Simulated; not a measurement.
Geometry (Å), basis def2-TZVPD:
```xyz
8

C     -0.00020     0.15551     0.00203
O      0.17958     1.34437     0.02151
O     -1.24075    -0.39145    -0.00807
H     -1.87281     0.34435     0.00369
C      1.06723    -0.89991    -0.01278
H      2.04521    -0.42828    -0.01862
H      0.96507    -1.53967     0.86487
H      0.94971    -1.53331    -0.89292
```

Output of a run of the program:

```
WARN dft: RAYON_NUM_THREADS=4 ignored (pool sized by the plan → 4); use --threads N
Functional definition: PBE-QIDH
integrals: 0.29 GiB planned
1277 factors; integrals over basis functions are off by at most 1.3e-3 eV
mean field: 0.98 GiB planned
mean field evaluation 1: about -6216.3291 eV, gradient 4.8e1 eV
mean field evaluation 2: about -6216.3298 eV, gradient 4.8e1 eV
mean field evaluation 4: about -6220.4108 eV, gradient 6.0e0 eV
mean field evaluation 8: about -6220.4865 eV, gradient 1.9e-1 eV
mean field evaluation 16: about -6220.4867 eV, gradient 1.8e-5 eV
mean field -6220.48667685 eV, -228.5986689771 hartree, gradient 4.0e-6 eV, S^2 0.000000; 0 other end points of the search recorded, 0 dependent functions left out
4 core orbitals not correlated
reference -6220.48669220 eV, -228.5986695411 hartree; 12, 12 occupied and 174, 174 virtual orbitals, 1277 factors
second order -24.26011388 eV of doubles, -0.00000000 eV of singles
Total energy: -6228.57339683 eV, -228.8958504548 hartree
```

Task: Write an input that produces this run.

Result: One answer among several that fit: 
Input:
```yaml
crystal:
  periodic: [false, false, false]
  atoms:
    - {symbol: C, position_ang: [-0.00019564, 0.15550613, 0.00202606]}
    - {symbol: O, position_ang: [0.17957592, 1.34436533, 0.02150869]}
    - {symbol: O, position_ang: [-1.24075127, -0.39145260, -0.00806867]}
    - {symbol: H, position_ang: [-1.87281039, 0.34435362, 0.00369323]}
    - {symbol: C, position_ang: [1.06723178, -0.89990501, -0.01278463]}
    - {symbol: H, position_ang: [2.04521103, -0.42828240, -0.01861809]}
    - {symbol: H, position_ang: [0.96507153, -1.53966993, 0.86487500]}
    - {symbol: H, position_ang: [0.94971371, -1.53330981, -0.89291883]}
basis:
  gaussian:
    orbitals: def2-TZVPD
hamiltonian:
  xc: {name: PBE-QIDH}
magnetization: {spin_polarized: false}
correlation: {electrons: outside_noble_gas}
```
